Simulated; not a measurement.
The input, for the program:

```yaml
crystal:
  periodic: [false, false, false]
  atoms:
    - {symbol: C, position_ang: [0.000000, -0.024238, 0.549612]}
    - {symbol: Li, position_ang: [0.000000, -0.024238, -1.359403]}
    - {symbol: H, position_ang: [0.000000, 1.356138, 1.597396]}
    - {symbol: H, position_ang: [0.000000, -0.900398, 1.214667]}
basis:
  gaussian: {orbitals: 6-31G}
magnetization: {spin_polarized: false, initial_magnetization: 1}
hamiltonian: {xc: {name: r2SCAN}}
correlation: {method: bccd, electrons: all}
scf: {lower_state_search: light}
```

```sh
$ dft run in.yaml --threads 1 --pin off --events-out ev --progress --plain --max-ram 2393MiB
```

Output:

```
317 factors; integrals over basis functions are off by at most 2.7e-4 eV
mean field evaluation 1: about -1263.4209 eV, gradient 3.8e1 eV
mean field evaluation 2: about -1263.4167 eV, gradient 3.8e1 eV
mean field evaluation 4: about -1267.0853 eV, gradient 1.7e1 eV
mean field evaluation 8: about -1268.2292 eV, gradient 1.6e-1 eV
mean field evaluation 16: about -1268.2293 eV, gradient 1.2e-5 eV
mean field evaluation 32: about -1251.0283 eV, gradient 1.4e1 eV
mean field -1268.22929355 eV, -46.6065669014 hartree, gradient 1.8e-6 eV, S^2 0.750000; 0 other end points of the search recorded, 0 dependent functions left out
mean field evaluation 64: about -1259.2629 eV, gradient 4.5e0 eV
reference -1259.49909762 eV, -46.2857381183 hartree; 6, 5 occupied and 16, 17 virtual orbitals, 317 factors
second order -2.59866869 eV of doubles, -0.13936108 eV of singles
cycle   1  -3.01310301 eV  change   -2.8e-1 eV  update   7.3e-2
cycle   2  -3.20872145 eV  change   -2.0e-1 eV  update   3.6e-2
cycle   3  -3.29725075 eV  change   -8.9e-2 eV  update   2.0e-2
cycle   4  -3.30267633 eV  change   -5.4e-3 eV  update   9.7e-3
cycle   5  -3.30347831 eV  change   -8.0e-4 eV  update   5.3e-3
cycle   6  -3.30468247 eV  change   -1.2e-3 eV  update   2.6e-3
cycle   7  -3.30450036 eV  change    1.8e-4 eV  update   1.0e-3
cycle   8  -3.30466920 eV  change   -1.7e-4 eV  update   4.5e-4
cycle   9  -3.30496226 eV  change   -2.9e-4 eV  update   2.0e-4
cycle  10  -3.30488373 eV  change    7.9e-5 eV  update   1.0e-4
cycle  11  -3.30495150 eV  change   -6.8e-5 eV  update   5.7e-5
cycle  12  -3.30497052 eV  change   -1.9e-5 eV  update   3.6e-5
cycle  13  -3.30501059 eV  change   -4.0e-5 eV  update   2.1e-5
cycle  14  -3.30502104 eV  change   -1.0e-5 eV  update   1.1e-5
Total energy: -1262.80411866 eV, -46.4071954012 hartree
```

Ran on 1 thread of Arm Neoverse V1, shared host: 2.4 s wall, 0.17 GiB peak host memory.
